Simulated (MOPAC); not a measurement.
# PM6 run of C3H5Cl (SMILES C/C=C/Cl)

Aim: the vertical ionisation energy of C3H5Cl at PM6, from 2 runs. 

The calculation is run with MOPAC 23.2.5.

2 further runs of the same task are left out: 2 set aside as unsound or not needed.

**1. The structure to begin with**

C3H5Cl: 9 atoms, total charge 0, spin state singlet. SMILES: `C/C=C/Cl`. Geometry: optimised at PM6.

Bond lengths: C1–C2 1.490 Å, C2–C3 1.333 Å, C3–Cl4 1.731 Å, C1–H5 1.101 Å, C1–H6 1.098 Å, C1–H7 1.101 Å, C2–H8 1.094 Å, C3–H9 1.085 Å. Some angles: C1–C2–C3 122.9°, C2–C3–Cl4 120.3°, C1–C2–H8 115.2°, C3–C2–H8 121.9°, C2–C1–H5 110.9°, C2–C1–H6 113.4°, C2–C1–H7 110.9°, C2–C3–H9 126.6°, Cl4–C3–H9 113.2°, H5–C1–H6 107.1°.

**2. Vibrational wavenumbers at PM6**

File c3h5cl.mop:

```
THERMO(200,600,200) CHARGE=0 FORCE PM6 AUX(PRECISION=9) THREADS=1


C      0.170367 +1     1.072603 +1    -0.488615 +1
C      0.072692 +1    -0.401480 +1    -0.298059 +1
C     -0.278160 +1    -0.960120 +1     0.860404 +1
Cl    -0.370242 +1    -2.682400 +1     1.005610 +1
H     -0.517943 +1     1.412524 +1    -1.277329 +1
H     -0.067673 +1     1.646012 +1     0.417408 +1
H      1.186296 +1     1.361978 +1    -0.797538 +1
H      0.309968 +1    -1.002469 +1    -1.180321 +1
H     -0.528431 +1    -0.440348 +1     1.779315 +1
```

On the command line:

```
$ mopac c3h5cl.mop
```

c3h5cl.out:

```text
MOPAC v23.2.5
PM6 CALCULATION RESULTS
[...]
           Empirical Formula: C3 H5 Cl  =     9 atoms
      MOLECULAR POINT GROUP   :   Cs
[...]
 DIPOLE           X         Y         Z       TOTAL
 POINT-CHG.    -2.308    -0.420     0.001     2.346
 HYBRID         0.116     0.001     0.000     0.116
 SUM           -2.193    -0.418     0.001     2.232
          GRADIENT NORM =   0.00935
[...]
          ZERO POINT ENERGY      40.906 KCAL/MOL
[...]
 FREQUENCY           141.62         C 1 -- H 5         +30.8% (347.3%)      0.0%
[...]
 FREQUENCY           208.41         C 1 -- C 2         +30.1% (236.2%)      0.0%
[...]
 FREQUENCY          2688.46         C 1 -- H 6         +60.6% ( 80.3%)     99.4%
[...]
 FREQUENCY          2732.27         C 3 -- H 9         +60.0% ( 78.8%)     99.9%
[...]
 FREQUENCY          2748.47         C 2 -- H 8         +57.6% ( 76.3%)     99.9%
[...]
 FREQUENCY          2783.43         C 1 -- H 6         +37.3% ( 58.9%)     96.3%
[...]
   TEMP. (K)   PARTITION FUNCTION   H.O.F.    ENTHALPY  HEAT CAPACITY ENTROPY
                                   KCAL/MOL   CAL/MOLE    CAL/K/MOL  CAL/K/MOL
 298.00  VIB.     0.5415D+01                  1434.7818    10.3263     8.1714
         ROT.     0.5669D+05                   888.2803     2.9808    24.7314
         INT.     0.3070D+06                  2323.0621    13.3071    32.9028
         TRA.     0.6472D+27                  1480.4672     4.9680    38.9183
         TOT.                       -3.806    3803.5293    18.2752    71.8210
 200.00  VIB.     0.2491D+01                   610.4597     6.6273     4.8660
         ROT.     0.3117D+05                   596.1613     2.9808    23.5427
[...]
           FORCE CONSTANT IN CARTESIAN COORDINATES (Millidynes/A)
    ATOM   CHEMICAL       X               Y               Z
   NUMBER   SYMBOL  FORCE CONSTANT  FORCE CONSTANT  FORCE CONSTANT
      1       C        7.688291        6.360787        5.971313
      2       C       10.178410       11.619172        2.291468
      3       C        7.221381       11.388179        1.579832
      4      Cl        4.307849        0.461615        0.147908
      5       H        1.181841        1.321572        2.811991
      6       H        1.330167        3.538179        0.517559
      7       H        1.181327        1.322292        2.811784
      8       H        1.439516        3.640598        0.367197
      9       H        1.207688        3.795081        0.336119
[...]
 * JOB ENDED NORMALLY *
[...]
```

It took 0.2 s on 1 thread of Arm Neoverse N1, shared host.

**3. The doublet cation: the energy at PM6**

File mol.mop:

```
CHARGE=1 1SCF UHF DISP PM6 THREADS=1 AUX(PRECISION=6)
job C3H5Cl

C 0.170367 1 1.072603 1 -0.488615 1
C 0.072692 1 -0.401480 1 -0.298059 1
C -0.278160 1 -0.960120 1 0.860404 1
Cl -0.370242 1 -2.682400 1 1.005610 1
H -0.517943 1 1.412524 1 -1.277329 1
H -0.067673 1 1.646012 1 0.417408 1
H 1.186296 1 1.361978 1 -0.797538 1
H 0.309968 1 -1.002469 1 -1.180321 1
H -0.528431 1 -0.440348 1 1.779315 1
```

On the command line:

```
$ mopac mol.mop
```

mol.out:

```text
MOPAC v23.2.5
PM6 CALCULATION RESULTS
[...]
           Empirical Formula: C3 H5 Cl  =     9 atoms
      MOLECULAR POINT GROUP   :   Cs
[...]
     SCF FIELD WAS ACHIEVED
[...]
                              SUM =        213.05932 KCAL/MOL = FINAL HEAT OF FORMATION
          TOTAL ENERGY            =       -680.29516 EV
          ELECTRONIC ENERGY       =      -2093.13018 EV
          CORE-CORE REPULSION     =       1412.83502 EV
          COSMO AREA              =        111.72 SQUARE ANGSTROMS
          COSMO VOLUME            =         95.96 CUBIC ANGSTROMS
          IONIZATION POTENTIAL    =         16.347167 EV
          ALPHA SOMO LUMO (EV)    =        -16.347 -6.245
          BETA  SOMO LUMO (EV)    =        -16.631 -9.058
          NO. OF ALPHA ELECTRONS  =         12
          NO. OF BETA  ELECTRONS  =         11
          MOLECULAR WEIGHT        =         76.5255         POINT GROUP:  Cs
[...]
                             CARTESIAN COORDINATES
   1    C        0.170367000     1.072603000    -0.488615000
   2    C        0.072692000    -0.401480000    -0.298059000
   3    C       -0.278160000    -0.960120000     0.860404000
   4   Cl       -0.370242000    -2.682400000     1.005610000
   5    H       -0.517943000     1.412524000    -1.277329000
   6    H       -0.067673000     1.646012000     0.417408000
   7    H        1.186296000     1.361978000    -0.797538000
   8    H        0.309968000    -1.002469000    -1.180321000
   9    H       -0.528431000    -0.440348000     1.779315000
           Empirical Formula: C3 H5 Cl  =     9 atoms
      MOLECULAR POINT GROUP   :   Cs
[...]
              NET ATOMIC CHARGES AND DIPOLE CONTRIBUTIONS
  ATOM NO.   TYPE          CHARGE      No. of ELECS.   s-Pop       p-Pop       d-Pop
    1          C          -0.537689        4.5377     1.09352     3.44417
    2          C           0.212081        3.7879     1.14831     2.63961
    3          C          -0.151808        4.1518     1.17215     2.97966
    4         Cl           0.359762        6.6402     1.98995     4.64277     0.00752
    5          H           0.242008        0.7580     0.75799
    6          H           0.211926        0.7881     0.78807
    7          H           0.241720        0.7583     0.75828
    8          H           0.185851        0.8141     0.81415
    9          H           0.236150        0.7638     0.76385
 DIPOLE           X         Y         Z       TOTAL
 POINT-CHG.     0.407     2.389    -1.179     2.695
 HYBRID        -0.031    -0.309     0.077     0.320
 SUM            0.376     2.080    -1.102     2.384
[...]
                    (S**2)  =    0.758430
[...]
 * JOB ENDED NORMALLY *
[...]
```

Wall time 0.04 s (1 thread of Arm Neoverse N1, shared host).

**4. What came out**

Level: PM6.

| quantity | value |
| --- | --- |
| run 2, PM6: heat of formation | -3.8 kcal/mol |
| run 2, PM6: lowest harmonic wavenumber | 142 cm⁻¹ |
| run 2, PM6: highest harmonic wavenumber | 2783 cm⁻¹ |
| run 2, PM6: zero-point energy | 171.2 kJ/mol |
| doublet cation: total energy | -25.00039 Eh |
| doublet cation: HOMO energy (over α and β) | -16.35 eV |
| doublet cation: LUMO energy (over α and β) | -9.06 eV |
| doublet cation: heat of formation | 213.1 kcal/mol |
| doublet cation: ⟨S²⟩ | 0.758 |
| vertical ionisation energy (to the doublet cation) | 9.404 eV |

The vertical ionisation energy comes to 9.40 eV (907 kJ/mol). All 21 modes (run 2, PM6) are real, so the shape is a minimum at this level.
